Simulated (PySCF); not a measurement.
# Basis set benchmark on one molecule

Molecule: `CCC(=O)OC`, C$_{4}$H$_{8}$O$_{2}$.

Atom-mapped SMILES (the numbers label the heavy atoms): `[CH3:1][CH2:2][C:3](=[O:4])[O:5][CH3:6]` (H(Xn): hydrogen on atom n).

Geometry PBE0-D3(BJ)/def2-SVP throughout; GIAO in PySCF, gas phase, one conformer, non-relativistic; equivalent atoms averaged; functional PBE0.

Reference values (measured; solution, not stated per compound (mostly CDCl3 or CCl4); Pretsch, Buehlmann, Badertscher, Structure Determination of Organic Compounds, 4th ed. (2009)): δ(C2) = 27.2 ppm, δ(C1) = 9.2 ppm, δ(H(C2)) = 2.32 ppm, δ(H(C1)) = 1.15 ppm. Computed shifts are taken against TMS, calculated as an isolated molecule at each level.

Task: How do the basis sets STO-3G, 6-31G, pcSseg-0, 6-31G*, def2-SVP, cc-pVDZ, pcSseg-1, 6-311+G(2d,p), aug-cc-pVDZ, def2-TZVP, IGLO-III, cc-pVTZ, pcSseg-2 perform against the reference? Times are CPU seconds on shared hosts with different chips, so compare them loosely.

Result: 
```tsv
basis set	functions	C2	C1	H(C2)	H(C1)	mean abs. error C	mean abs. error H	core-s
STO-3G	38	27.1	17.5	1.89	1.05	4.2	0.26	3.1
6-31G	70	28.1	10.2	2.45	1.16	1.0	0.07	5.7
pcSseg-0	70	30.6	10.9	2.45	1.25	2.6	0.12	13
6-31G*	100	26.3	10.0	2.16	1.03	0.8	0.14	8.4
def2-SVP	124	25.8	9.1	1.99	0.86	0.7	0.31	10
cc-pVDZ	124	28.1	10.5	2.04	0.92	1.1	0.25	20
pcSseg-1	142	28.3	9.6	2.17	1.04	0.8	0.13	9.2
6-311+G(2d,p)	210	28.0	8.8	2.29	1.01	0.6	0.08	23
aug-cc-pVDZ	210	28.1	9.6	2.32	1.08	0.7	0.03	50
def2-TZVP	234	28.7	9.5	2.26	1.00	0.9	0.10	27
IGLO-III	290	29.1	9.4	2.31	1.03	1.1	0.06	72
cc-pVTZ	292	28.2	9.3	2.25	1.01	0.6	0.10	73
pcSseg-2	328	29.4	9.8	2.29	1.03	1.4	0.07	86
```

For $^{13}$C the closest is cc-pVTZ (0.6 ppm, with 6-311+G(2d,p), aug-cc-pVDZ, def2-SVP, pcSseg-1, 6-31G* practically level) and the furthest STO-3G (4.2 ppm).

For $^{1}$H the closest is aug-cc-pVDZ (0.03 ppm, with IGLO-III practically level) and the furthest def2-SVP (0.31 ppm). Where a smaller basis beats a larger one, errors probably cancel; the largest sets show where the functional converges. One molecule is a small sample, and vibrational and solvent effects are absent from the calculation.

A small basis that lands close on one nucleus may do so by chance; judge by the trend and by all nuclei.
